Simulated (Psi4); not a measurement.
# CSF3 (SMILES FC(F)(F)[S]): UB3LYP/6-31G(d) (Cartesian functions)

What is the vertical doublet–quartet gap of CSF3 at UB3LYP/6-31G* (Cartesian functions)? 

The calculation is run with Psi4 1.11.

7 further runs of the same task are left out: 6 that didn't finish, 1 set aside as unsound or not needed.

### 1 The molecule

CSF3 has 5 atoms, charge 0, and is taken as a doublet. As SMILES, `FC(F)(F)[S]`. The shape is that of a PBE0-D4/def2-TZVP optimisation.

Bond lengths: F1–C2 1.331 Å, C2–F3 1.334 Å, C2–F4 1.331 Å, C2–S5 1.802 Å. Angles: F1–C2–F3 108.4°, F1–C2–F4 107.1°, F1–C2–S5 112.5°, F3–C2–F4 108.4°, F3–C2–S5 107.9°, F4–C2–S5 112.5°.

### 2 A single-point energy at UB3LYP/6-31G(d) (Cartesian functions)

cf3s.json

```json
{
  "schema_name": "qcschema_input",
  "schema_version": 1,
  "molecule": {
    "schema_name": "qcschema_molecule",
    "schema_version": 2,
    "symbols": ["F", "C", "F", "F", "S"],
    "geometry": [0.46865208, 0.19842124, 2.51730417, 0.03193637, -0.14569788, 0.06462863, -2.30357615, -1.0550341, -0.20635809, 1.65842365, -1.88745845, -0.73888291, 0.23886138, 2.75049637, -1.71492646],
    "molecular_charge": 0,
    "molecular_multiplicity": 2,
    "fix_symmetry": "c1",
    "fix_com": true,
    "fix_orientation": true
  },
  "driver": "energy",
  "model": {
    "method": "b3lyp",
    "basis": "6-31G*"
  },
  "keywords": {
    "reference": "uks",
    "puream": false,
    "e_convergence": 1e-09,
    "d_convergence": 1e-08,
    "scf_type": "pk",
    "dft_radial_points": 99,
    "dft_spherical_points": 590,
    "maxiter": 200,
    "scf_properties": ["DIPOLE", "WIBERG_LOWDIN_INDICES", "MAYER_INDICES"]
  }
}
```

Run with:

```bash
$ psi4 --qcschema cf3s.json -n 1 --memory 1600MB
```

stdout:

```text
[...]
  Running in c1 symmetry.
[...]
  Nuclear repulsion =  240.340356672853972
[...]
  Multiplicity = 2
[...]
  Nalpha       = 25
  Nbeta        = 24
[...]
    Number of basis functions: 79
[...]
   @UKS iter   1:  -735.69045308767295   -1.60909e-01   5.93770e-03 DIIS/ADIIS
[...]
   @UKS iter  12:  -735.76260899667898   -4.20641e-12   5.96619e-09 DIIS
[...]
   @S^2 Observed:                7.525993555E-01
[...]
    Orbital Energies [Eh]
    ---------------------
    Alpha Occupied:
       1A    -88.931047     2A    -24.752883     3A    -24.745269
       4A    -24.745258     5A    -10.469327     6A     -7.993898
       7A     -5.964796     8A     -5.955716     9A     -5.945732
      10A     -1.335275    11A     -1.246270    12A     -1.240045
      13A     -0.807574    14A     -0.686584    15A     -0.610970
      16A     -0.606704    17A     -0.553893    18A     -0.481670
      19A     -0.479603    20A     -0.448993    21A     -0.442418
      22A     -0.419227    23A     -0.385299    24A     -0.335753
      25A     -0.292729
    Alpha Virtual:
[...]
  @UKS Final Energy:  -735.76260899667898
   => Energetics <=
    Nuclear Repulsion Energy =            240.3403566728539715
    One-Electron Energy =               -1496.8558901553878968
    Two-Electron Energy =                 571.2031165021741117
    DFT Exchange-Correlation Energy =     -50.4501920163190647
    Empirical Dispersion Energy =           0.0000000000000000
    VV10 Nonlocal Energy =                  0.0000000000000000
    Total Energy =                       -735.7626089966789777
[...]
 Multipole Moments:
 ------------------------------------------------------------------------------------
     Multipole            Electronic (a.u.)      Nuclear  (a.u.)        Total (a.u.)
 ------------------------------------------------------------------------------------
 L = 1.  Multiply by 2.5417464519 to convert [e a0] to [Debye]
 Dipole X            :         -2.4006309            2.4248965            0.0242656
 Dipole Y            :        -18.2595886           18.4371128            0.1775242
 Dipole Z            :         12.7976793          -12.9024830           -0.1048037
 Magnitude           :                                                    0.2075752
[...]
```

The result, in JSON:

```text
{
 "driver": "energy",
 "model": {
  "method": "b3lyp",
  "basis": "6-31G*"
 },
 "success": true,
 "return_result": -735.762608996679,
 "properties": {
  "calcinfo_nbasis": 79,
  "calcinfo_nmo": 79,
  "calcinfo_nalpha": 25,
  "calcinfo_nbeta": 24,
  "calcinfo_natom": 5,
  "nuclear_repulsion_energy": 240.34035667285397,
  "return_energy": -735.762608996679,
  "scf_one_electron_energy": -1496.855890155388,
  "scf_two_electron_energy": 571.2031165021741,
  "scf_xc_energy": -50.450192016319065,
  "scf_dipole_moment": [0.024265637542923546, 0.17752420073441755, -0.10480370952523543],
  "scf_total_energy": -735.762608996679,
  "scf_iterations": 12
 }
}
```

Wall time 9.6 s (1 thread of AMD EPYC 9R45 (Zen 5), shared host); peak memory 0.84 GiB.

### 3 The quartet

job.json

```json
{
  "schema_name": "qcschema_input",
  "schema_version": 1,
  "molecule": {
    "schema_name": "qcschema_molecule",
    "schema_version": 2,
    "symbols": ["F", "C", "F", "F", "S"],
    "geometry": [0.46865208, 0.19842124, 2.51730417, 0.03193637, -0.14569788, 0.06462863, -2.30357615, -1.0550341, -0.20635809, 1.65842365, -1.88745845, -0.73888291, 0.23886138, 2.75049637, -1.71492646],
    "molecular_charge": 0,
    "molecular_multiplicity": 4,
    "fix_symmetry": "c1"
  },
  "driver": "energy",
  "model": {
    "method": "b3lyp",
    "basis": "6-31G*"
  },
  "keywords": {
    "reference": "uks",
    "puream": false,
    "e_convergence": 1e-09,
    "d_convergence": 1e-08,
    "scf_type": "pk",
    "dft_radial_points": 99,
    "dft_spherical_points": 590,
    "maxiter": 200,
    "scf_properties": ["DIPOLE", "LOWDIN_CHARGES", "MAYER_INDICES"]
  }
}
```

Run with:

```bash
$ psi4 --qcschema job.json -n 1 --memory 1600MB
```

stdout:

```text
[...]
  Running in c1 symmetry.
[...]
  Nuclear repulsion =  240.340356672853972
[...]
  Multiplicity = 4
[...]
  Nalpha       = 26
  Nbeta        = 23
[...]
    Number of basis functions: 79
[...]
   @UKS iter   1:  -735.49540225546241    3.41414e-02   5.29593e-03 DIIS/ADIIS
[...]
   @UKS iter  12:  -735.54992790346557   -2.38742e-12   7.54831e-09 DIIS
[...]
   @S^2 Observed:                3.751905576E+00
[...]
    Orbital Energies [Eh]
    ---------------------
    Alpha Occupied:
       1A    -88.994882     2A    -24.733565     3A    -24.730066
       4A    -24.730058     5A    -10.381668     6A     -8.049933
       7A     -6.017637     8A     -6.017570     9A     -6.005619
      10A     -1.316035    11A     -1.227513    12A     -1.224061
      13A     -0.839817    14A     -0.680291    15A     -0.591125
      16A     -0.589526    17A     -0.562302    18A     -0.469091
      19A     -0.466271    20A     -0.437150    21A     -0.434862
      22A     -0.405096    23A     -0.394797    24A     -0.370934
      25A     -0.368945    26A     -0.073746
    Alpha Virtual:
[...]
  @UKS Final Energy:  -735.54992790346557
   => Energetics <=
    Nuclear Repulsion Energy =            240.3403566728539715
    One-Electron Energy =               -1496.6380986040585412
    Two-Electron Energy =                 571.2447028813738825
    DFT Exchange-Correlation Energy =     -50.4968888536347649
    Empirical Dispersion Energy =           0.0000000000000000
    VV10 Nonlocal Energy =                  0.0000000000000000
    Total Energy =                       -735.5499279034655729
[...]
 Multipole Moments:
 ------------------------------------------------------------------------------------
     Multipole            Electronic (a.u.)      Nuclear  (a.u.)        Total (a.u.)
 ------------------------------------------------------------------------------------
 L = 1.  Multiply by 2.5417464519 to convert [e a0] to [Debye]
 Dipole X            :         -0.1297802            0.1600216            0.0302414
 Dipole Y            :         -1.6730874            1.9087071            0.2356196
 Dipole Z            :          1.0243021           -1.1641422           -0.1398401
 Magnitude           :                                                    0.2756564
[...]
```

The result, in JSON:

```text
{
 "driver": "energy",
 "model": {
  "method": "b3lyp",
  "basis": "6-31G*"
 },
 "success": true,
 "return_result": -735.5499279034656,
 "properties": {
  "calcinfo_nbasis": 79,
  "calcinfo_nmo": 79,
  "calcinfo_nalpha": 26,
  "calcinfo_nbeta": 23,
  "calcinfo_natom": 5,
  "nuclear_repulsion_energy": 240.34035667285397,
  "return_energy": -735.5499279034656,
  "scf_one_electron_energy": -1496.6380986040585,
  "scf_two_electron_energy": 571.2447028813739,
  "scf_xc_energy": -50.496888853634765,
  "scf_dipole_moment": [0.030241404717499337, 0.2356196402481614, -0.1398401468386794],
  "scf_total_energy": -735.5499279034656,
  "scf_iterations": 12
 }
}
```

Wall time 10 s (1 thread of AMD EPYC 9R45 (Zen 5), shared host); peak memory 0.84 GiB.

### 4 Summary of results

Level: UB3LYP/6-31G* (Cartesian functions).

| quantity | value |
| --- | --- |
| doublet: total energy | -735.76261 Eh |
| doublet: dipole moment | 0.53 D |
| doublet: HOMO energy (highest over α and β) | -7.59 eV |
| doublet: LUMO energy (lowest over α and β) | -5.38 eV |
| doublet: ⟨S²⟩ | 0.753 |
| quartet: total energy | -735.54993 Eh |
| quartet: dipole moment | 0.70 D |
| quartet: HOMO energy (highest over α and β) | -2.01 eV |
| quartet: ⟨S²⟩ | 3.752 |
| vertical energy of the quartet above the doublet | 5.787 eV |

In words: At this shape the quartet lies 5.79 eV (133 kcal/mol) above the doublet.
